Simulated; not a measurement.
Input (BHLYP/def2-TZVPD):

Input:
```yaml
crystal:
  periodic: [false, false, false]
  atoms:
    - {symbol: O, position_ang: [-0.02442974, 0.65299425, 0.02901803]}
    - {symbol: O, position_ang: [0.02442974, -0.65299425, -0.02901803]}
    - {symbol: H, position_ang: [0.92959641, 0.94278890, -0.02174973]}
    - {symbol: H, position_ang: [-0.92959641, -0.94278890, 0.02174973]}
basis:
  gaussian:
    orbitals: def2-TZVPD
hamiltonian:
  xc: {name: BHLYP}
total_charge: 1
magnetization: {spin_polarized: true, initial_magnetization: 1}
output: {forces: true}
```

End of the output:

```
integrals: 0.02 GiB planned
516 factors; their error is unknown
mean field: 0.26 GiB planned
mean field evaluation 1: about -4109.3117 eV, gradient 3.4e1 eV
mean field evaluation 2: about -4110.9360 eV, gradient 2.6e1 eV
mean field evaluation 4: about -4112.9985 eV, gradient 3.3e-1 eV
mean field evaluation 8: about -4113.0291 eV, gradient 7.1e-3 eV
mean field -4113.02908470 eV, -151.1510309513 hartree, gradient 2.7e-5 eV, S^2 0.758719; 0 other end points of the search recorded, 0 dependent functions left out
the calculation of the forces begins
reference -4113.02918145 eV, -151.1510345072 hartree; 9, 8 occupied and 89, 90 virtual orbitals, 516 factors
Total energy: -4113.02918145 eV, -151.1510345072 hartree
Atom 0 at    -0.024430     0.652994     0.029018 Å, force     0.627170    -1.564370    -0.107028 eV/Å
Atom 1 at     0.024430    -0.652994    -0.029018 Å, force    -0.627170     1.564370     0.107028 eV/Å
Atom 2 at     0.929596     0.942789    -0.021750 Å, force    -0.528720    -0.136779     0.029135 eV/Å
Atom 3 at    -0.929596    -0.942789     0.021750 Å, force     0.528720     0.136779    -0.029135 eV/Å
Dipole moment:    -0.000000    -0.000000     0.000000 e Å
```
